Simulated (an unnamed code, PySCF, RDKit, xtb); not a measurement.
# Solving CH5NO2, step by step

Only the formula CH5NO2 is given. Aim: find the structure of lowest free energy at 400 K, then its properties.

The funnel: GFN2-xTB relaxations, single points with a density functional, relaxations at B3LYP/6-31G*, harmonic vibrations, and a last energy at a higher level. All values are calculated.

4 further runs of the same task are left out: 4 set aside as unsound or not needed.

## (1) Drawing up candidates

A program enumerates the bonding patterns with one Lewis structure each (two rings at most, one unusual centre or charged pair), with their diastereomers. O–O, O–halogen and N–halogen bonds and N–N–N chains are not drawn. That gives 11 candidates.

```
label           SMILES     spin
 c072     CO[NH2+][O-]  singlet
 c167             CONO  singlet
 c175     [O-][NH2+]CO  singlet
 c383   C[N@H+]([O-])O  singlet
 c455           CN(O)O  singlet
 c488    O[CH-][NH2+]O  singlet
 c654           NC(O)O  singlet
 c655  [CH2-][NH+](O)O  singlet
 c680   [NH3+][C-](O)O  singlet
 c867             NOCO  singlet
 c875             OCNO  singlet
```

Candidates are built by distance geometry, with a force field where one applies, in up to four conformers (letters a to d).

**Question.** With final energies at CCSD(T)/def2-TZVP, which structure will this search put lowest in free energy, and by what margin?

| quantity | value |
| --- | --- |
| lowest structure found | NC(O)O, singlet, C1 |
| next finalist | NOCO, singlet, 44.0 kcal/mol higher in G |
| share at equilibrium, among the finalists | 100.0 % |
| harmonic wavenumbers, lowest and highest (B3LYP/6-31G*) | 196 and 3754 cm⁻¹ |
| rotational constants, same geometry | 0.3203, 0.3132, 0.1769 cm⁻¹ |
| dipole moment (PBE0/def2-TZVPD) | 1.16 D |
| HOMO energy (PBE0/def2-TZVPD) | -7.72 eV |
| LUMO energy (PBE0/def2-TZVPD) | 0.10 eV |
| HOMO–LUMO gap (PBE0/def2-TZVPD) | 7.82 eV |
| lowest excitation (TD-PBE0/def2-SVPD) | 6.98 eV (f = 0.030) |
| strongest of the states computed, same level | 8.01 eV (f = 0.076) |
| lowest triplet excitation, same level, Tamm-Dancoff | 6.66 eV |
| vertical ionisation energy | 10.20 eV |
| vertical electron affinity | -1.02 eV (unbound: the value depends on the basis) |
| vertical triplet less singlet | +6.42 eV |

`NC(O)O` comes out lowest. The margin of 44.0 kcal/mol over the next finalist is beyond the usual error of the last level; it says nothing of structures that weren't ranked. GFN2-xTB, HF/STO-3G, r2SCAN-D4/def2-SVP, B3LYP/6-31G*, HF/def2-TZVP and MP2/def2-TZVP already put its bonding pattern lowest among the structures in one piece. The search is not exhaustive (a finite list of starts, one conformer a finalist), so a lower isomer can't be ruled out. Patterns outside the rules of the enumeration were met only by chance. The lowest isomer need not be the one that is made and kept in a bottle, which depends on barriers.

One program was a development build of the unnamed code.
